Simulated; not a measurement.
Reaction: C3H3 (SMILES [CH]1C=C1, doublet) → C3H3 (SMILES [C]1=CC1, doublet)
Each species at its own B3LYP-D3(BJ)/def2-TZVP minimum.

Total energies in hartree. UHF or UKS for unpaired electrons; spin-orbit terms are left out. Correlated methods leave the cores frozen. No relativity. The UHF reference of C3H3 ([C]1=CC1, doublet) is spin-contaminated (<S^2> up to 0.14 over the pure value in the sets run).

```csv
species,HF/aug-cc-pVTZ,CCSD(T)/aug-cc-pVTZ,HF/aug-cc-pVQZ,CCSD(T)/aug-cc-pVQZ,CCSD(T)/aug-cc-pVDZ,CCSDT(Q)/aug-cc-pVDZ
"1: C3H3 (SMILES [CH]1C=C1, doublet)",-115.23593,-115.73566,-115.24267,-115.76390,-115.63170,-115.63356
"2: C3H3 (SMILES [C]1=CC1, doublet)",-115.21645,-115.72250,-115.22312,-115.75021,-115.62009,-115.62261
```

Question: Work out the isomerisation energy (0 K, harmonic B3LYP-D3(BJ) zero-point energies) in kJ/mol: take Hartree-Fock from aug-cc-pVQZ, extrapolate the CCSD(T) correlation energy as X^-3 (X = 3, 4), and add CCSDT(Q) - CCSD(T) in aug-cc-pVDZ. The further terms named in the bracket sum to +0.00064 hartree. 1 hartree = 2625.5 kJ/mol.

Answer: 
Species 1: correlation (64·(-0.52123) - 27·(-0.49973))/37 = -0.53692; step -0.00186; E1 = -115.24267 + (-0.53692) + (-0.00186) = -115.78145
Species 2: correlation (64·(-0.52709) - 27·(-0.50605))/37 = -0.54244; step -0.00252; E2 = -115.22312 + (-0.54244) + (-0.00252) = -115.76808
-1·E1 +1·E2 +0.00064 = 0.01401 hartree = 36.8 kJ/mol.
